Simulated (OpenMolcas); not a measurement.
# A workflow on CH4Si (SMILES C[SiH])

Aim: a single-point energy (HF/ANO-R0), then a single-point energy (CASSCF(2,2)/ANO-R1), then the energy along one coordinate (CASPT2(2,2)/ANO-R1), then the energy along one coordinate (SC-NEVPT2(2,2)/ANO-R1), then the energy along one coordinate (MC-PDFT[tPBE](2,2)/ANO-R1) of CH4Si. 

The results are computed with OpenMolcas 26.06.

### Step 1. Starting point

CH4Si has 6 atoms, charge 0, and is taken as a singlet. As SMILES, `C[SiH]`. The coordinates come from a PBE0-D4/def2-TZVP relaxation.

Bond lengths: C1–Si2 1.892 Å, C1–H3 1.098 Å, C1–H4 1.091 Å, C1–H5 1.098 Å, Si2–H6 1.531 Å. Angles: C1–Si2–H6 94.2°, Si2–C1–H3 109.7°, Si2–C1–H4 113.8°, Si2–C1–H5 109.5°, H3–C1–H4 109.0°, H3–C1–H5 105.5°, H4–C1–H5 109.0°.

### Step 2. A single-point energy at HF/ANO-R0 (sfX2C) (run 1)

input.xyz reads:

```xyz
6

C     -0.093500    -0.366000    -0.370300
Si     0.917300     0.209800     1.122300
H     -1.156900    -0.410100    -0.102200
H      0.215000    -1.335600    -0.763000
H     -0.024000     0.382000    -1.170800
H      0.142200     1.520000     1.284000
```

step1.input reads:

```
* CH4Si Hartree-Fock
>>> EXPORT MOLCAS_PRINT=2
&GATEWAY
Coord
input.xyz
Basis
ANO-R0
Group
NoSym
&SEWARD
&SCF
PrOrbitals
0
&LOCALISATION
Occupied
Freeze
Pipek-Mezey
&LOCALISATION
FileOrb
$Project.LocOrb
Virtual
Pipek-Mezey
```

On the command line:

```sh
export MOLCAS_MEM=1860
pymolcas step1.input > step1.log
```

The log of the run:

```text
--- Start Module: gateway ---
[...]
--- Stop Module: gateway /rc=_RC_ALL_IS_WELL_ ---
[...]
      Basis functions           18
[...]
       Convergence after   9 Iterations
[...]
::    Total SCF energy                               -329.3370271075
[...]
      Total spin, S                                     0.0000000000
[...]
      Total electronic charge=   24.000000
      Total            charge=   -0.000000
[...]
      Dipole Moment (debye):
      Origin of the operator (angstrom)=    0.5388    0.0372    0.5953
                   X=  1.0887E-02               Y= -1.0747E+00               Z= -7.8887E-01           Total=  1.3332E+00
      Quadrupole Moment (debye*angstrom):
[...]
--- Start Module: localisation ---
[...]
--- Stop Module: localisation /rc=_RC_ALL_IS_WELL_ ---
--- Start Module: localisation ---
[...]
--- Stop Module: localisation /rc=_RC_ALL_IS_WELL_ ---
[...]
```

Wall time 2 s (1 thread of Arm Neoverse V2, shared host); peak memory 0.37 GiB.

### Step 3. The energy at CASSCF(2,2)/ANO-R1 (sfX2C) (run 2)

input.xyz is that of step 2.

step2.input reads:

```
&gateway
  coord=input.xyz
  basis=ANO-R0
  group=NoSym

&seward

&rasscf
  fileorb=$CurrDir/step1.LocOrb
  alter=2
  1 11 12
  1 13 16
  spin=1
  nactel=2 0 0
  inactive=11
  ras2=2
  orblisting=Nothing
>>> COPY $Project.RunFile RUNFIL1
>>> COPY $Project.RasOrb INPORB

&gateway
  coord=input.xyz
  basis=ANO-R1
  group=NoSym

&seward
>>> COPY $Project.RunFile RUNFIL2

&expbas

&rasscf
  fileorb=$Project.ExpOrb
  spin=1
  nactel=2 0 0
  inactive=11
  ras2=2
  orblisting=Nothing
```

On the command line:

```sh
export MOLCAS_MEM=1860
pymolcas step2.input > step2.log
```

The log of the run:

```text
--- Start Module: gateway ---
[...]
      Basis functions           18
[...]
      Number of active orbitals                  2
[...]
      Spin quantum number                      0.0
[...]
      Active orbitals                            2
[...]
      Number of CSFs                             3
[...]
      Number of root(s) required                 1
[...]
      Convergence after 13 iterations
[...]
      printout of CI-coefficients larger than  0.05 for root  1
      energy=    -329.349469
      conf/sym  11     Coeff  Weight
             1  20   0.99393 0.98790
             3  02  -0.10999 0.01210
      Natural orbitals and occupation numbers for root  1
      sym 1:   1.975806   0.024194
      ************************************************************************************************************************
      *                                                    Final results                                                     *
[...]
::    RASSCF root number  1 Total energy:   -329.34946931
[...]
      Basis functions           52
[...]
      Convergence after 17 iterations
[...]
      Natural orbitals and occupation numbers for root  1
      sym 1:   1.982808   0.017192
      ************************************************************************************************************************
      *                                                    Final results                                                     *
[...]
::    RASSCF root number  1 Total energy:   -329.71639200
[...]
      Total electronic charge=   24.000000
      Total            charge=   -0.000000
[...]
      Dipole Moment (debye):
      Origin of the operator (angstrom)=    0.5388    0.0372    0.5953
                   X= -6.9285E-01               Y= -1.3843E-01               Z= -8.3145E-01           Total=  1.0911E+00
      Quadrupole Moment (debye*angstrom):
[...]
```

Wall time 6 s (1 thread of Arm Neoverse V2, shared host); peak memory 0.39 GiB.

### Step 4. An energy scan at CASPT2(2,2)/ANO-R1 (sfX2C, ipea shift 0.25 Eh, pt2 variant SS) (run 3)

step3.inp reads:

```
>>> COPY $CurrDir/step2.RasOrb $Project.RasOrb
>>> ForEach K in (1, 2, 3, 4, 5, 6, 7, 8, 9)

&gateway
 coord
 $CurrDir/point$K.xyz
 basis
 ANO-R1
 group
 NoSym

&seward

&rasscf
 fileorb
 $Project.RasOrb
 spin
 1
 nactel
 2 0 0
 inactive
 11
 ras2
 2
 orblisting
 Nothing

&caspt2
 imaginary
 0.2
 frozen
 6
>>> EndDo
```

On the command line:

```sh
export MOLCAS_MEM=1860
pymolcas step3.inp > step3.log
```

The log of the run:

```text
[...]
      Basis functions           52
[...]
      Number of active orbitals                  2
[...]
      Spin quantum number                      0.0
[...]
      Active orbitals                            2
[...]
      Number of CSFs                             3
[...]
      Number of root(s) required                 1
[...]
      Convergence after 12 iterations
[...]
      printout of CI-coefficients larger than  0.05 for root  1
      energy=    -329.694752
      conf/sym  11     Coeff  Weight
             1  20   0.99728 0.99456
             3  02  -0.07373 0.00544
      Natural orbitals and occupation numbers for root  1
      sym 1:   1.989128   0.010872
      ************************************************************************************************************************
      *                                                    Final results                                                     *
[...]
::    RASSCF root number  1 Total energy:   -329.69475241
[...]
::    CASPT2 Root  1     Total energy:   -329.91905441
[...]
      Convergence after 12 iterations
[...]
      Natural orbitals and occupation numbers for root  1
      sym 1:   1.982824   0.017176
      ************************************************************************************************************************
      *                                                    Final results                                                     *
[...]
      Convergence after 16 iterations
[...]
      Convergence after 13 iterations
[...]
      Convergence after 14 iterations
[...]
::    RASSCF root number  1 Total energy:   -329.60917063
[...]
::    CASPT2 Root  1     Total energy:   -329.81350311
[...]
      Convergence after 11 iterations
[...]
::    RASSCF root number  1 Total energy:   -329.60832589
[...]
      Reference weight:           0.91837
[...]
::    CASPT2 Root  1     Total energy:   -329.81184530
[...]
```

Run time: 34 s. Hardware: 1 thread of Arm Neoverse V2, shared host; peak memory 0.39 GiB.

The scan, from its lowest point:

```tsv
Si2–C1 (Å)	energy (kJ/mol)
1.703	49.3
1.892	0.0
2.082	14.6
2.365	79.3
2.744	174.1
3.217	259.4
3.785	308.7
4.542	326.5
5.677	330.8
```

### Step 5. An energy scan at SC-NEVPT2(2,2)/ANO-R1 (sfX2C, pt2 variant SC-NEVPT2) (run 4)

step4.input reads:

```
* CH4Si NEVPT2
>>> EXPORT MOLCAS_PRINT=2
>>> COPY $CurrDir/step2.RasOrb $Project.RasOrb
>>> ForEach K in (1, 2, 3, 4, 5, 6, 7, 8, 9)

&GATEWAY
  Coord=$CurrDir/point$K.xyz
  Basis=ANO-R1
  Group=NoSym

&SEWARD

&RASSCF
  FileOrb=$Project.RasOrb
  Spin=1
  Nactel=2 0 0
  Inactive=11
  Ras2=2
  OrbListing=Nothing

&CASPT2
  SC-NEVPT2
  Frozen=6
>>> EndDo
```

On the command line:

```sh
export MOLCAS_MEM=1860
pymolcas step4.input > step4.log
```

The log of the run:

```text
--- Start Module: gateway ---
[...]
      Basis functions           52
[...]
      Number of active orbitals                  2
[...]
      Spin quantum number                      0.0
[...]
      Active orbitals                            2
[...]
      Number of CSFs                             3
[...]
      Number of root(s) required                 1
[...]
      Convergence after 12 iterations
[...]
      printout of CI-coefficients larger than  0.05 for root  1
      energy=    -329.694752
      conf/sym  11     Coeff  Weight
             1  20   0.99728 0.99456
             3  02  -0.07373 0.00544
      Natural orbitals and occupation numbers for root  1
      sym 1:   1.989128   0.010872
      ************************************************************************************************************************
      *                                                    Final results                                                     *
[...]
::    RASSCF root number  1 Total energy:   -329.69475241
[...]
::    SC-NEVPT2 Root  1     Total energy:   -329.91592196
[...]
      Convergence after 12 iterations
[...]
      Natural orbitals and occupation numbers for root  1
      sym 1:   1.982824   0.017176
      ************************************************************************************************************************
      *                                                    Final results                                                     *
[...]
      Convergence after 16 iterations
[...]
      Convergence after 13 iterations
[...]
      Convergence after 14 iterations
[...]
::    RASSCF root number  1 Total energy:   -329.60917063
[...]
::    SC-NEVPT2 Root  1     Total energy:   -329.81185753
[...]
      Convergence after 11 iterations
[...]
::    RASSCF root number  1 Total energy:   -329.60832589
[...]
::    SC-NEVPT2 Root  1     Total energy:   -329.81052610
[...]
```

Wall time 33 s (1 thread of Arm Neoverse V2, shared host); peak memory 0.39 GiB.

The scan, from its lowest point:

```tsv
Si2–C1 (Å)	energy (kJ/mol)
1.703	51.4
1.892	0.0
2.082	12.4
2.365	74.5
2.744	168.9
3.217	256.3
3.785	306.7
4.542	324.6
5.677	328.1
```

### Step 6. An energy scan at MC-PDFT[tPBE](2,2)/ANO-R1 (sfX2C) (run 5)

step5.input reads:

```
* CH4Si MC-PDFT
>>> COPY $CurrDir/step2.RasOrb $Project.RasOrb
>>> ForEach K in (1, 2, 3, 4, 5, 6, 7, 8, 9)

&GATEWAY
  Coord = $CurrDir/point$K.xyz
  Basis = ANO-R1
  Group = NoSym

&SEWARD

&RASSCF
  FileOrb = $Project.RasOrb
  Spin = 1
  Nactel = 2 0 0
  Inactive = 11
  Ras2 = 2
  OrbListing = Nothing

&MCPDFT
  KSDFT = T:PBE
>>> EndDo
```

On the command line:

```sh
export MOLCAS_MEM=1860
pymolcas step5.input > step5.log
```

The log of the run:

```text
--- Start Module: gateway ---
[...]
      Basis functions           52
[...]
      Number of active orbitals                  2
[...]
      Spin quantum number                      0.0
[...]
      Active orbitals                            2
[...]
      Number of CSFs                             3
[...]
      Number of root(s) required                 1
[...]
      Convergence after 12 iterations
[...]
      printout of CI-coefficients larger than  0.05 for root  1
      energy=    -329.694752
      conf/sym  11     Coeff  Weight
             1  20   0.99728 0.99456
             3  02  -0.07373 0.00544
      Natural orbitals and occupation numbers for root  1
      sym 1:   1.989128   0.010872
      ************************************************************************************************************************
      *                                                    Final results                                                     *
[...]
::    RASSCF root number  1 Total energy:   -329.69475241
[...]
::    MCPDFT root number  1 Total energy:   -330.33574935
[...]
      Convergence after 12 iterations
[...]
      Natural orbitals and occupation numbers for root  1
      sym 1:   1.982824   0.017176
      ************************************************************************************************************************
      *                                                    Final results                                                     *
[...]
      Convergence after 16 iterations
[...]
      Convergence after 13 iterations
[...]
      Convergence after 14 iterations
[...]
::    RASSCF root number  1 Total energy:   -329.60917063
[...]
::    MCPDFT root number  1 Total energy:   -330.21430896
[...]
      Convergence after 11 iterations
[...]
::    RASSCF root number  1 Total energy:   -329.60832589
[...]
::    MCPDFT root number  1 Total energy:   -330.21291179
[...]
```

It took 37 s on 1 thread of Arm Neoverse V2, shared host; peak memory 0.39 GiB.

The scan, from its lowest point:

```tsv
Si2–C1 (Å)	energy (kJ/mol)
1.703	43.9
1.892	0.0
2.082	17.5
2.365	84.7
2.744	184.4
3.217	280.5
3.785	340.6
4.542	362.7
5.677	366.4
```

### Step 7. What came out

| quantity | value |
| --- | --- |
| run 1, HF/ANO-R0: total energy | -329.33703 Eh |
| run 1, HF/ANO-R0: dipole moment | 1.33 D |
| run 1, HF/ANO-R0: HOMO energy | -9.57 eV |
| run 1, HF/ANO-R0: LUMO energy | 0.08 eV |
| run 1, HF/ANO-R0: HOMO–LUMO gap | 9.65 eV |
| run 2, CASSCF(2,2)/ANO-R1: total energy | -329.71639 Eh |
| run 2, CASSCF(2,2)/ANO-R1: dipole moment (CASSCF density) | 1.09 D |
| run 3, CASPT2(2,2)/ANO-R1: lowest energy of the scan | -329.93785 Eh |
| run 4, SC-NEVPT2(2,2)/ANO-R1: lowest energy of the scan | -329.93551 Eh |
| run 5, MC-PDFT[tPBE](2,2)/ANO-R1: lowest energy of the scan | -330.35245 Eh |

What this shows: Mulliken charges (run 2, CASSCF(2,2)/ANO-R1) run from -0.25 on C1 to +0.07 on Si2; they depend strongly on the basis.
